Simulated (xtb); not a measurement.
Job for xtb: GFN2-xTB on C2, 2S+1 = 1, a spin state set in the input, which need not be the lowest, a point of a bond scan (R = 1.159 Å).

```
$ xtb mol.xyz --gfn 2 --sp --chrg 0 --uhf 0
2

C      0.00000000     0.00000000     0.00000000
C      0.00000000     0.00000000     1.15895300
```

### Question
Give the final energy of this run.

### Answer
-4.0457 hartree.
